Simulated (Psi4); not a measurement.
**[N2H5]+ (SMILES N[NH3+]): SVWN5/aug-cc-pVDZ**

Aim: the vertical ionisation energy of [N2H5]+ at SVWN5/aug-cc-pVDZ, from 2 runs. 

The calculation is run with Psi4 1.11.

1 further run of the same task is left out (set aside as unsound or not needed).

**1. The molecule**

The species is [N2H5]+ (7 atoms), meant as a singlet with charge +1. As SMILES, `N[NH3+]`. Geometry: relaxed at GFN2-xTB.

Bond lengths: N1–N2 1.428 Å, N1–H3 1.016 Å, N1–H4 1.016 Å, N2–H5 1.036 Å, N2–H6 1.036 Å, N2–H7 1.042 Å. Angles: N1–N2–H5 108.0°, N1–N2–H6 108.0°, N1–N2–H7 116.6°, N2–N1–H3 112.3°, N2–N1–H4 112.3°, H5–N2–H6 106.9°, H5–N2–H7 108.4°, H6–N2–H7 108.4°, H3–N1–H4 109.8°.

**2. Energy and gradient at SVWN5/aug-cc-pVDZ**

File job.in:

```
memory 1600 MB

molecule geom {
  1 1
  N     -0.438190    -0.751510     0.037660
  N      0.122150     0.559720    -0.036280
  H     -0.219510    -1.215240     0.914850
  H     -0.152390    -1.337080    -0.741980
  H     -0.205920     0.998530    -0.915880
  H     -0.267800     1.119300     0.743960
  H      1.161650     0.626280    -0.002340
  symmetry c1
}

set basis aug-cc-pVDZ
set puream true
set e_convergence 1e-09
set d_convergence 1e-08
set scf_type pk
set dft_radial_points 99
set dft_spherical_points 590

e_tot, wfn = gradient('scf', dft_functional={"name": "SVWN5", "x_functionals": {"LDA_X": {}}, "c_functionals": {"LDA_C_VWN": {}}}, return_wfn=True)
oeprop(wfn, 'MAYER_INDICES', 'LOWDIN_CHARGES', 'DIPOLE')
```

Started as:

```console
$ psi4 job.in job.out -n 1
```

job.out:

```text
[...]
  Running in c1 symmetry.
[...]
  Nuclear repulsion =   47.739114343363319
[...]
  Multiplicity = 1
[...]
  Nalpha       = 9
  Nbeta        = 9
[...]
    Number of basis functions: 91
[...]
   @RKS iter   1:  -111.00635959951586    2.59292e-01   8.99375e-03 DIIS/ADIIS
[...]
   @RKS iter  11:  -111.29539668209338   -1.42109e-13   1.19088e-09 DIIS
[...]
    Orbital Energies [Eh]
    ---------------------
    Doubly Occupied:
       1A    -14.245660     2A    -14.129288     3A     -1.196916
       4A     -0.985260     5A     -0.785987     6A     -0.774146
       7A     -0.731262     8A     -0.648501     9A     -0.466863
[...]
  @RKS Final Energy:  -111.29539668209338
   => Energetics <=
    Nuclear Repulsion Energy =             47.7391143433633189
    One-Electron Energy =                -240.2715324102089767
    Two-Electron Energy =                  95.6733502967663298
    DFT Exchange-Correlation Energy =     -14.4363289120140621
    Empirical Dispersion Energy =           0.0000000000000000
    VV10 Nonlocal Energy =                  0.0000000000000000
    Total Energy =                       -111.2953966820933829
[...]
  -Total Gradient:
     Atom            X                  Y                   Z
    ------   -----------------  -----------------  -----------------
       1        0.009271199470    -0.014820211317     0.001468646866
       2        0.001888027836     0.016518305775    -0.001121021515
       3       -0.004992098767     0.000565128653    -0.010998095304
       4       -0.005813487584     0.002125419294     0.010336769281
       5        0.001386583767    -0.002063672520     0.001774126099
       6        0.001517143670    -0.002227433507    -0.001326952590
       7       -0.003257185380    -0.000097584800    -0.000133458728
[...]
 Multipole Moments:
 ------------------------------------------------------------------------------------
     Multipole            Electronic (a.u.)      Nuclear  (a.u.)        Total (a.u.)
 ------------------------------------------------------------------------------------
 L = 1.  Multiply by 2.5417464519 to convert [e a0] to [Debye]
 Dipole X            :         -0.0595544            0.8790310            0.8194765
 Dipole Y            :          0.2273465            0.5334479            0.7607944
 Dipole Z            :         -0.0189912           -0.0038463           -0.0228375
 Magnitude           :                                                    1.1184236
[...]
```

Run time: 19 s. Hardware: 1 thread of Intel Xeon Platinum 8259CL at 2.50GHz (Skylake/Cascade Lake), shared host; peak memory 0.64 GiB.

**3. Doublet [N2H5]2+, same level**

File h5n2.dat:

```
memory 1600 MB

molecule m {
  2 2
  N     -0.438190    -0.751510     0.037660
  N      0.122150     0.559720    -0.036280
  H     -0.219510    -1.215240     0.914850
  H     -0.152390    -1.337080    -0.741980
  H     -0.205920     0.998530    -0.915880
  H     -0.267800     1.119300     0.743960
  H      1.161650     0.626280    -0.002340
  symmetry c1
  no_reorient
  no_com
}

set {
  basis                aug-cc-pVDZ
  reference            uks
  puream               true
  e_convergence        1e-09
  d_convergence        1e-08
  scf_type             pk
  dft_radial_points    99
  dft_spherical_points 590
  maxiter              200
}

e, wfn = gradient('scf', dft_functional={"name": "SVWN5", "x_functionals": {"LDA_X": {}}, "c_functionals": {"LDA_C_VWN": {}}}, return_wfn=True)
oeprop(wfn, 'LOWDIN_CHARGES', 'MAYER_INDICES', 'DIPOLE')
```

Started as:

```console
$ psi4 -i h5n2.dat -o h5n2.out -n 1
```

h5n2.out (excerpt; [...] marks lines left out):

```text
[...]
  Running in c1 symmetry.
[...]
  Nuclear repulsion =   47.739114343363319
[...]
  Multiplicity = 2
[...]
  Nalpha       = 9
  Nbeta        = 8
[...]
    Number of basis functions: 91
[...]
   @UKS iter   1:  -110.55030134227476    7.15351e-01   5.58974e-03 ADIIS/DIIS
[...]
   @UKS iter  11:  -110.65034772403608   -2.60059e-12   2.49413e-09 DIIS
[...]
   @S^2 Observed:                7.522119616E-01
[...]
  @UKS Final Energy:  -110.65034772403608
   => Energetics <=
    Nuclear Repulsion Energy =             47.7391143433633189
    One-Electron Energy =                -233.7679160882451583
    Two-Electron Energy =                  89.4629566274779506
    DFT Exchange-Correlation Energy =     -14.0845026066322045
    Empirical Dispersion Energy =           0.0000000000000000
    VV10 Nonlocal Energy =                  0.0000000000000000
    Total Energy =                       -110.6503477240360809
[...]
  -Total Gradient:
     Atom            X                  Y                   Z
    ------   -----------------  -----------------  -----------------
       1       -0.055995335779    -0.041022606638     0.000808526689
       2        0.049226089346     0.019933016787     0.000336051392
       3        0.014328856353     0.015065330658    -0.040445399086
       4        0.011142157651     0.020882279376     0.038800417881
       5        0.001915733761    -0.009916231371     0.018455920298
       6        0.003249984362    -0.012384758101    -0.016560380611
       7       -0.023867404659     0.007442886805    -0.001395125455
[...]
 Multipole Moments:
 ------------------------------------------------------------------------------------
     Multipole            Electronic (a.u.)      Nuclear  (a.u.)        Total (a.u.)
 ------------------------------------------------------------------------------------
 L = 1.  Multiply by 2.5417464519 to convert [e a0] to [Debye]
 Dipole X            :          3.6337339           -3.5833932            0.0503407
 Dipole Y            :          2.0338853           -2.1745834           -0.1406981
 Dipole Z            :         -0.0034078            0.0156280            0.0122202
 Magnitude           :                                                    0.1499316
[...]
```

Run time: 28 s. Hardware: 1 thread of Intel Xeon Platinum 8259CL at 2.50GHz (Skylake/Cascade Lake), shared host; peak memory 0.64 GiB.

**4. Results**

Level: SVWN5/aug-cc-pVDZ.

| quantity | value |
| --- | --- |
| singlet [N2H5]+: total energy | -111.29540 Eh |
| singlet [N2H5]+: HOMO energy | -12.70 eV |
| singlet [N2H5]+: LUMO energy | -6.63 eV |
| singlet [N2H5]+: HOMO–LUMO gap | 6.07 eV |
| singlet [N2H5]+: largest force on an atom | 0.902 eV/Å |
| doublet [N2H5]2+: total energy | -110.65035 Eh |
| doublet [N2H5]2+: HOMO energy (highest over α and β) | -24.69 eV |
| doublet [N2H5]2+: LUMO energy (lowest over α and β) | -22.37 eV |
| doublet [N2H5]2+: ⟨S²⟩ | 0.752 |
| doublet [N2H5]2+: largest force on an atom | 3.570 eV/Å |
| vertical ionisation energy (to the doublet dication) | 17.553 eV |

In words: The vertical ionisation energy comes to 17.55 eV (405 kcal/mol). The largest force (singlet [N2H5]+) is 0.90 eV/Å: the shape isn't a stationary point for this species at this level. The negative HOMO energy of the first species, 12.70 eV, lies 4.85 eV below that difference.
